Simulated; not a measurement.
Working through a search for lower mean-field states of H₅N₂Si, SMILES N[SiH]N

With the Python package of the program (0.2.0).

Interactive session:
```pycon
>>> import dft
>>> import numpy as np
>>> GEOMETRY = '''
... N    -0.79110    0.46530   -0.91030
... Si    0.66470    0.55670   -0.16310
... N     0.46450   -0.99180    0.46850
... H    -1.32670   -0.12000   -0.36620
... H    -1.29220    1.40650   -0.83480
... H     0.51260    1.49550    0.97150
... H     0.52260   -1.66270   -0.27760
... H     1.33760   -1.20670    1.05630
... '''
>>> system = dft.Crystal.molecule()
>>> for line in GEOMETRY.strip().splitlines():
...     symbol, *xyz = line.split()
...     system = system.atom(symbol, [float(v) for v in xyz])
...
>>> symbols = [site.symbol for site in system.cartesian_sites]
>>> start = np.array([site.position_ang for site in system.cartesian_sites])
>>> for factor in [1.0, 1.25, 1.6]:
...     xyz = (start - start.mean(axis=0)) * factor
...     scaled = dft.Crystal.molecule()
...     for symbol, place in zip(symbols, xyz):
...         scaled = scaled.atom(symbol, place.tolist())
...     model = scaled.calculation().basis(gaussian='def2-SVP').functional('pbe0').spin('collinear', total=1)
...     for search in ('off', 'standard'):
...         try:
...             report = model.scf(lower_state_search=search).run(threads=1, backend='cpu').report
...         except dft.DftError as error:
...             print(f'x{factor} search {search}: {type(error).__name__}')
...             continue
...         state = report['mean_field']['state']
...         print(f'all distances x{factor}, search {search:8s} E = {report["free_energy_ev"]:.5f} eV  <S^2> = {abs(state["spin_squared"]):.3f}  other states met: {len(report["mean_field"]["others"])}')
...
all distances x1.0, search off      E = -10926.19492 eV  <S^2> = 0.752  other states met: 0
all distances x1.0, search standard E = -10926.19492 eV  <S^2> = 0.752  other states met: 0
all distances x1.25, search off      E = -10921.48660 eV  <S^2> = 0.764  other states met: 0
all distances x1.25, search standard E = -10921.48660 eV  <S^2> = 0.764  other states met: 0
all distances x1.6, search off      E = -10909.50533 eV  <S^2> = 1.549  other states met: 0
all distances x1.6, search standard E = -10909.50533 eV  <S^2> = 1.549  other states met: 9
```

Caveats:
- Total energies depend on the basis set; only differences at equal settings carry meaning.
- The count of other states can hold repeated and symmetry-equivalent ends of the search; scaling all distances is a test, and for more than two atoms no physical path.
- The structure is a rough, unrelaxed start.
- The expectation value of S² is noticeably off S(S+1) in at least one run, so that state is spin-contaminated.
- Wall time of the script: 23 s on 1 thread of Arm Neoverse V2 (shared host), peak memory 0.24 GiB.
